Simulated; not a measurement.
HNS, triplet: the ladder up to UCCSDT(Q)

Geometry: that of the HNS, singlet, kept fixed.

```yaml
atoms:
  - { symbol: N, position_ang: [0.0000, -0.1276, 1.0438] }
  - { symbol: S, position_ang: [0.0000, 0.0305, -0.5027] }
  - { symbol: H, position_ang: [0.0000, 0.8009, 1.4861] }
```

Basis cc-pVTZ. Correlated methods freeze the noble-gas cores, which leaves 12 electrons in 72 orbitals. R marks a restricted (for open shells ROHF) determinant, U an unrestricted one. Active spaces: valence = (12e, 9o) chosen from the atoms' valence shells.

Full CI isn't at hand for all of this; UCCSDT(Q) serves as the reference, and is uncertain by about the last step of the cluster series. The frozen core follows each run's orbitals, which can shift R against U totals by a few meV.

The UHF ⟨S²⟩ is 2.042. The T1 diagnostic (RCCSD) is 0.0460, the largest doubles amplitude (RCCSD) is 0.066 and the T1 diagnostic (UCCSD) is 0.0370.

| level | E − E(UCCSDT(Q)) (kJ/mol) | share of correlation (%) | wall time |
| --- | --- | --- | --- |
| RHF | 1048.9 | 0.00 | – |
| UHF | 1011.6 | 3.56 | – |
| RMP2 | 111.9 | 89.33 | – |
| UMP2 | 123.4 | 88.24 | – |
| RCCSD | 54.0 | 94.85 | – |
| UCCSD | 52.1 | 95.03 | – |
| RCCSD(T) | 5.9 | 99.44 | 22 s |
| UCCSD(T) | 6.0 | 99.43 | 19 s |
| BCCD(T) | 5.2 | 99.51 | 4.2 s (H100) |
| RCCSDT | 3.8 | 99.64 | – |
| UCCSDT | 3.5 | 99.67 | – |
| RCCSDT(Q) | 0.3 | 99.97 | 24 s (H100) |
| CASSCF (valence space) | 854.7 | 18.52 | – |
| NEVPT2 (valence space) | 165.4 | 84.23 | 3.5 s |
| MRCISD (valence space) | 92.8 | 91.15 | – |
| MRCISD+Q (valence space) | 17.5 | 98.33 | 6.5 s (H100) |
| MRCISD+Q(relaxed) (valence space) | 12.9 | 98.77 | 11 s (H100) |

The correlation energy at UCCSDT(Q), counted from RHF, is -10.871 eV. That run took 19 s on 2 threads of AMD EPYC 7R13 with a shared H100 80 GB, shared host.

Times hold each run's SCF and search for its determinant on a shared host, so for small cases they say little of a method's own cost; rows without a card ran on 1 thread of AMD EPYC 7R13.

Natural occupations of CASSCF (valence space) about the gap: 1.972 1.971 1.962 1.028 1.023 0.035 0.023; effectively unpaired electrons, Σ n²(2−n)², 2.02.
